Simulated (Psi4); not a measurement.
# M06-2X/6-311+G(d,p) (sweep point 3) run of SiS (SMILES [Si-]#[S+])

What is the vertical singlet–triplet gap of SiS at M06-2X/6-311+G** (sweep point 3)? Input form: a Python script.

Program for the calculation: Psi4 1.11.

4 further runs of the same task are left out: 4 set aside as unsound or not needed.

## (1) The molecule

SiS has 2 atoms, charge 0, and is taken as a singlet. As SMILES, `[Si-]#[S+]`. Geometry: the measured bond length.

Bond lengths: Si1–S2 1.929 Å.

## (2) A single-point energy at M06-2X/6-311+G(d,p) (sweep point 3)

Input file calc.py:

```python
import psi4

psi4.set_memory(1600000000)
psi4.set_num_threads(1)
psi4.set_output_file('psi4.out', False)

mol = psi4.geometry("""
0 1
Si     0.000000     0.000000     0.000000
S      0.000000     0.000000     1.929321
symmetry c1
""")

psi4.set_options({
    'basis': '6-311+G**',
    'puream': True,
    'scf_type': 'pk',
    'dft_radial_points': 35,
    'dft_spherical_points': 110,
})

e_tot = psi4.energy("m06-2x", molecule=mol)
print(f'total energy {e_tot:.8f} hartree = {e_tot * 27.211386:.5f} eV')
```

Launch:

```console
$ python calc.py
```

psi4.out:

```text
[...]
  Running in c1 symmetry.
[...]
  Nuclear repulsion =   61.439073741528752
[...]
  Multiplicity = 1
[...]
  Nalpha       = 15
  Nbeta        = 15
[...]
    Number of basis functions: 60
[...]
   @RKS iter   1:  -687.60728758854600   -4.01601e-01   7.78668e-03 DIIS/ADIIS
[...]
   @RKS iter   8:  -687.66923789921395   -1.40494e-08   4.05467e-07 DIIS
[...]
    Orbital Energies [Eh]
    ---------------------
    Doubly Occupied:
       1A    -89.891111     2A    -67.054865     3A     -8.261780
       4A     -6.178960     5A     -6.178960     6A     -6.178678
       7A     -5.588141     8A     -3.904133     9A     -3.904133
      10A     -3.902798    11A     -0.801029    12A     -0.501208
      13A     -0.343007    14A     -0.343007    15A     -0.337108
[...]
  @RKS Final Energy:  -687.66923789921395
   => Energetics <=
    Nuclear Repulsion Energy =             61.4390737415287518
    One-Electron Energy =               -1073.7711161517743221
    Two-Electron Energy =                 346.7242944446990691
    DFT Exchange-Correlation Energy =     -22.0614899336675556
    Empirical Dispersion Energy =           0.0000000000000000
    VV10 Nonlocal Energy =                  0.0000000000000000
    Total Energy =                       -687.6692378992139538
[...]
 Multipole Moments:
 ------------------------------------------------------------------------------------
     Multipole            Electronic (a.u.)      Nuclear  (a.u.)        Total (a.u.)
 ------------------------------------------------------------------------------------
 L = 1.  Multiply by 2.5417464519 to convert [e a0] to [Debye]
 Dipole X            :         -0.0000000            0.0000000           -0.0000000
 Dipole Y            :          0.0000000            0.0000000            0.0000000
 Dipole Z            :         -0.8227334            0.0013275           -0.8214059
 Magnitude           :                                                    0.8214059
[...]
```

On the terminal:

```text
total energy -687.66923790 hartree = -18712.43307 eV
```

Wall time 1.5 s (1 thread of Intel Xeon 6975P-C (Granite Rapids), shared host); peak memory 0.24 GiB.

## (3) The triplet, same level

Input file ssi.py:

```python
import psi4

psi4.set_memory(1600000000)
psi4.set_num_threads(1)
psi4.set_output_file('run.log', False)

molecule = psi4.geometry("""
0 3
Si     0.000000     0.000000     0.000000
S      0.000000     0.000000     1.929321
symmetry c1
""")

psi4.set_options({
    'basis': '6-311+G**',
    'reference': 'uks',
    'puream': True,
    'scf_type': 'pk',
    'dft_radial_points': 35,
    'dft_spherical_points': 110,
    'maxiter': 150,
})

e_tot, wfn = psi4.energy("m06-2x", return_wfn=True)
print(f'm06-2x energy: {e_tot:.10f} Eh')
```

Launch:

```console
$ python ssi.py
```

run.log:

```text
[...]
  Running in c1 symmetry.
[...]
  Nuclear repulsion =   61.439073741528752
[...]
  Multiplicity = 3
[...]
  Nalpha       = 16
  Nbeta        = 14
[...]
    Number of basis functions: 60
[...]
   @UKS iter   1:  -687.47822891932390   -2.72542e-01   7.77204e-03 DIIS/ADIIS
[...]
   @UKS iter  10:  -687.54601308021267   -3.61941e-07   8.96706e-07 DIIS
[...]
   @S^2 Observed:                2.016200329E+00
[...]
    Orbital Energies [Eh]
    ---------------------
    Alpha Occupied:
       1A    -89.903467     2A    -67.077197     3A     -8.271889
       4A     -6.196291     5A     -6.187639     6A     -6.187428
       7A     -5.608051     8A     -3.929279     9A     -3.929223
      10A     -3.924809    11A     -0.821558    12A     -0.540927
      13A     -0.382640    14A     -0.368228    15A     -0.351588
      16A     -0.210060
    Alpha Virtual:
      17A     -0.082300    18A      0.016186    19A      0.024958
      20A      0.040504    21A      0.049966    22A      0.070421
      23A      0.083118    24A      0.087802    25A      0.101993
[...]
  @UKS Final Energy:  -687.54601308021267
   => Energetics <=
    Nuclear Repulsion Energy =             61.4390737415287518
    One-Electron Energy =               -1073.2975562650158281
    Two-Electron Energy =                 346.3692113725002741
    DFT Exchange-Correlation Energy =     -22.0567419292259679
    Empirical Dispersion Energy =           0.0000000000000000
    VV10 Nonlocal Energy =                  0.0000000000000000
    Total Energy =                       -687.5460130802126741
[...]
 Multipole Moments:
 ------------------------------------------------------------------------------------
     Multipole            Electronic (a.u.)      Nuclear  (a.u.)        Total (a.u.)
 ------------------------------------------------------------------------------------
 L = 1.  Multiply by 2.5417464519 to convert [e a0] to [Debye]
 Dipole X            :         -0.0000003            0.0000000           -0.0000003
 Dipole Y            :          0.0000000            0.0000000            0.0000000
 Dipole Z            :         -1.0007389            0.0013275           -0.9994114
 Magnitude           :                                                    0.9994114
[...]
```

Standard output:

```text
m06-2x energy: -687.5460130802 Eh
```

Run time: 1.9 s. Hardware: 1 thread of Intel Xeon 6975P-C (Granite Rapids), shared host; peak memory 0.24 GiB.

## (4) What came out

Level: M06-2X/6-311+G** (sweep point 3).

| quantity | value |
| --- | --- |
| singlet: total energy | -687.66924 Eh |
| singlet: dipole moment | 2.09 D |
| singlet: HOMO energy | -9.17 eV |
| singlet: LUMO energy | -1.62 eV |
| singlet: HOMO–LUMO gap | 7.55 eV |
| triplet: total energy | -687.54601 Eh |
| triplet: dipole moment | 2.54 D |
| triplet: HOMO energy (highest over α and β) | -5.72 eV |
| triplet: LUMO energy (lowest over α and β) | -4.86 eV |
| triplet: ⟨S²⟩ | 2.016 |
| vertical energy of the triplet above the singlet | 3.353 eV |

What this shows: At this shape the triplet lies 3.35 eV (324 kJ/mol) above the singlet.
